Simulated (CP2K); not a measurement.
# CH4 (methane): HF/3-21G

What is the energy change on altering one bond length of CH4 (methane) at HF/3-21G? 

The calculation is run with CP2K 2026.2.

8 further runs of the same task are left out: 5 that didn't finish, 3 set aside as unsound or not needed.

**1. The structure to begin with**

CH4: 5 atoms, total charge 0, spin state singlet. As SMILES, `C`. The shape is that of a PBE0-D4/def2-TZVP optimisation.

Bond lengths: C1–H2 1.090 Å, C1–H3 1.090 Å, C1–H4 1.090 Å, C1–H5 1.090 Å. Angles: H2–C1–H3 109.5°, H2–C1–H4 109.5°, H2–C1–H5 109.5°, H3–C1–H4 109.5°, H3–C1–H5 109.5°, H4–C1–H5 109.5°.

**2. A single-point energy at HF/3-21G**

Input file qs.inp:

```
&FORCE_EVAL
  METHOD QUICKSTEP
  &DFT
    BASIS_SET_FILE_NAME ./3_21g.basis
    POTENTIAL_FILE_NAME POTENTIAL
    &QS
      METHOD GAPW
      EPS_DEFAULT 1.0E-10
    &END
    ! real-space grids
    &MGRID
      CUTOFF 280
      REL_CUTOFF 50
      NGRIDS 4
    &END
    &POISSON
      PERIODIC NONE
      POISSON_SOLVER MULTIPOLE
    &END
    ! SCF settings
    &SCF
      SCF_GUESS ATOMIC
      EPS_SCF 1.0E-07
      MAX_SCF 100
      ADDED_MOS 5
      &DIAGONALIZATION
        ALGORITHM STANDARD
      &END
      &MIXING
        METHOD DIRECT_P_MIXING
        ALPHA 0.4
      &END
    &END
    ! functional
    &XC
      &XC_FUNCTIONAL NONE
      &END
      ! exact exchange
      &HF
        FRACTION 1
        &SCREENING
          EPS_SCHWARZ 1.0E-10
        &END
        &MEMORY
          MAX_MEMORY 1050
        &END
      &END
    &END
    ! extra output
    &PRINT
      &MOMENTS
        PERIODIC F
        REFERENCE COM
        MAX_MOMENT 1
      &END
      &MO ON
        ENERGIES T
        OCCUPATION_NUMBERS T
        NDIGITS 6
        &EACH
          QS_SCF 0
        &END
        ADD_LAST NUMERIC
      &END
      &LOWDIN ON
      &END
      &HIRSHFELD OFF
      &END
    &END
  &END
  &SUBSYS
    &CELL
      ABC 8.7 8.6 8.7
      PERIODIC NONE
    &END
    &COORD
      C      4.489300     4.376050     4.126550
      H      4.648300     4.132850     5.176750
      H      3.482600     4.771250     3.993650
      H      4.609000     3.476550     3.523250
      H      5.217400     5.123450     3.812650
    &END
    &KIND C
      BASIS_SET 3-21G
      POTENTIAL ALL
      LEBEDEV_GRID 194
      RADIAL_GRID 100
    &END
    &KIND H
      BASIS_SET 3-21G
      POTENTIAL ALL
      LEBEDEV_GRID 194
      RADIAL_GRID 100
    &END
  &END
&END

&GLOBAL
  PROJECT qs
  RUN_TYPE ENERGY
  PRINT_LEVEL MEDIUM
&END
```

The run is started by

```
$ OMP_NUM_THREADS=1 cp2k.psmp -i qs.inp > qs.out 2>&1
```

The program printed:

```text
CP2K| version string:                                       CP2K version 2026.2
[...]
 GLOBAL| Method name                                                        CP2K
[...]
 GLOBAL| Run type                                                         ENERGY
[...]
 DFT| Spin restricted Kohn-Sham (RKS) calculation                            RKS
 DFT| Multiplicity                                                             1
[...]
 DFT| Charge                                                                   0
[...]
 QS| Method:                                                                GAPW
[...]
 QS| Density cutoff [a.u.]:                                                140.0
[...]
 QS| Relative density cutoff [a.u.]:                                        25.0
[...]
                             - Atoms:                                          5
[...]
                             - Spherical basis functions:                     17
[...]
 Number of electrons:                                                         10
[...]
     1 P_Mix/Diag. 0.40E+00    0.2     0.49180615       -40.0887317080 -4.01E+01
[...]
    12 DIIS/Diag.  0.35E-07    0.1     0.00000007       -39.9770852389 -4.97E-14
  *** SCF run converged in    12 steps ***
[...]
  Overlap energy of the core charge distribution:               0.00000354287363
  Self energy of the core charge distribution:                -34.75464245452878
  Core Hamiltonian energy:                                     -5.16407887029000
  Hartree energy:                                              14.62140768483521
  Exchange-correlation energy:                                  0.00000000000000
  Hartree-Fock Exchange energy:                                -6.55019544300380
[...]
                     Mulliken Population Analysis
 #  Atom  Element  Kind  Atomic population                           Net charge
       1     C        1          6.788017                             -0.788017
       2     H        2          0.802922                              0.197078
       3     H        2          0.802955                              0.197045
       4     H        2          0.803037                              0.196963
       5     H        2          0.803070                              0.196930
 # Total charge                             10.000000                  0.000000
[...]
  Dipole moment [Debye]
    X= -0.3069257E-03 Y= -0.1305942E-03 Z=  0.5342875E-03  Total=      0.0006299
 ENERGY| Total FORCE_EVAL ( QS ) energy [hartree]            -39.977085238905275
[...]
```

Run time: 2.3 s. Hardware: 1 thread of Arm Neoverse V1, shared host; peak memory 0.39 GiB.

**3. The distorted shape, same level**

Input file mol.inp:

```
&FORCE_EVAL
 METHOD Quickstep
 &DFT
  BASIS_SET_FILE_NAME ./3_21g.basis
  POTENTIAL_FILE_NAME POTENTIAL
  CHARGE 0
  MULTIPLICITY 1
  &QS
   METHOD GAPW
   EPS_DEFAULT 1.0E-10
  &END QS
  &MGRID
   CUTOFF 280
   REL_CUTOFF 50
   NGRIDS 4
  &END MGRID
  &POISSON
   PERIODIC NONE
   POISSON_SOLVER MULTIPOLE
  &END POISSON
  &SCF
   SCF_GUESS ATOMIC
   EPS_SCF 1.0E-07
   MAX_SCF 80
   ADDED_MOS 10
   &DIAGONALIZATION
    ALGORITHM STANDARD
   &END DIAGONALIZATION
   &MIXING
    METHOD DIRECT_P_MIXING
    ALPHA 0.4
   &END MIXING
  &END SCF
  &XC
   &XC_FUNCTIONAL NONE
   &END XC_FUNCTIONAL
   &HF
    FRACTION 1
    &SCREENING
     EPS_SCHWARZ 1.0E-10
     SCREEN_ON_INITIAL_P F
    &END SCREENING
    &INTERACTION_POTENTIAL
     POTENTIAL_TYPE COULOMB
    &END INTERACTION_POTENTIAL
    &MEMORY
     MAX_MEMORY 1050
    &END MEMORY
   &END HF
  &END XC
  &PRINT
   &MOMENTS
    PERIODIC F
    REFERENCE COM
    MAX_MOMENT 1
   &END MOMENTS
   &MO ON
    ENERGIES T
    OCCUPATION_NUMBERS T
    NDIGITS 6
    &EACH
     QS_SCF 0
    &END EACH
    ADD_LAST NUMERIC
   &END MO
   &LOWDIN ON
   &END LOWDIN
   &HIRSHFELD OFF
   &END HIRSHFELD
  &END PRINT
 &END DFT
 &SUBSYS
  &CELL
   ABC [angstrom] 8.7 9.1 9
   PERIODIC NONE
  &END CELL
  &COORD
   UNIT bohr
   C     -0.1130963     0.8498760     0.5700170
   H      0.1873701     0.3902946     2.5546074
   H     -2.0154836     1.5966957     0.3188724
   H      0.2262002    -1.6998086    -1.1400718
   H      1.2628133     2.2622573    -0.0231680
  &END COORD
  &TOPOLOGY
   &CENTER_COORDINATES
   &END CENTER_COORDINATES
  &END TOPOLOGY
  &KIND C
   BASIS_SET 3-21G
   POTENTIAL ALL
   LEBEDEV_GRID 194
   RADIAL_GRID 100
  &END KIND
  &KIND H
   BASIS_SET 3-21G
   POTENTIAL ALL
   LEBEDEV_GRID 194
   RADIAL_GRID 100
  &END KIND
 &END SUBSYS
&END FORCE_EVAL

&GLOBAL
 PROJECT_NAME mol
 RUN_TYPE ENERGY
 PRINT_LEVEL MEDIUM
&END GLOBAL
```

The run is started by

```
$ OMP_NUM_THREADS=1 cp2k.psmp -i mol.inp > mol.out 2>&1
```

The program printed:

```text
CP2K| version string:                                       CP2K version 2026.2
[...]
 GLOBAL| Method name                                                        CP2K
[...]
 GLOBAL| Run type                                                         ENERGY
[...]
 DFT| Spin restricted Kohn-Sham (RKS) calculation                            RKS
 DFT| Multiplicity                                                             1
[...]
 DFT| Charge                                                                   0
[...]
 QS| Method:                                                                GAPW
[...]
 QS| Density cutoff [a.u.]:                                                140.0
[...]
 QS| Relative density cutoff [a.u.]:                                        25.0
[...]
                             - Atoms:                                          5
[...]
                             - Spherical basis functions:                     17
[...]
 Number of electrons:                                                         10
[...]
     1 P_Mix/Diag. 0.40E+00    0.2     0.49050253       -39.7850372603 -3.98E+01
[...]
    14 DIIS/Diag.  0.33E-07    0.1     0.00000002       -39.8920179025 -1.28E-13
  *** SCF run converged in    14 steps ***
[...]
  Overlap energy of the core charge distribution:               0.00000265791823
  Self energy of the core charge distribution:                -34.75464245452878
  Core Hamiltonian energy:                                     -5.49680102036572
  Hartree energy:                                              14.92837021183352
  Exchange-correlation energy:                                  0.00000000000000
  Hartree-Fock Exchange energy:                                -6.40195181305422
[...]
                     Mulliken Population Analysis
 #  Atom  Element  Kind  Atomic population                           Net charge
       1     C        1          6.648990                             -0.648990
       2     H        2          0.793599                              0.206401
       3     H        2          0.793656                              0.206344
       4     H        2          0.969954                              0.030046
       5     H        2          0.793801                              0.206199
 # Total charge                             10.000000                 -0.000000
[...]
  Dipole moment [Debye]
    X= -0.7251496E-01 Y=  0.5415449E+00 Z=  0.3639591E+00  Total=      0.6565025
 ENERGY| Total FORCE_EVAL ( QS ) energy [hartree]            -39.892017902498473
[...]
```

Run time: 2.6 s. Hardware: 1 thread of Arm Neoverse V1, shared host; peak memory 0.42 GiB.

**4. Outcome**

At HF/3-21G:

```
                                                         quantity         value
                                        first shape: total energy  -39.97709 Eh
                                       first shape: dipole moment        0.00 D
                                         first shape: HOMO energy     -14.78 eV
                                         first shape: LUMO energy       8.02 eV
                                       first shape: HOMO–LUMO gap      22.80 eV
                                    distorted shape: total energy  -39.89202 Eh
                                   distorted shape: dipole moment        0.66 D
                                     distorted shape: HOMO energy     -11.67 eV
                                     distorted shape: LUMO energy       4.74 eV
                                   distorted shape: HOMO–LUMO gap      16.41 eV
energy change with the C1–H4 bond stretched from 1.090 to 1.634 Å      2.315 eV
```

**Reading.** With the C1–H4 bond stretched from 1.090 to 1.634 Å the energy rises by 2.31 eV (53 kcal/mol). The first shape isn't relaxed at this level, so the change isn't measured from a minimum.
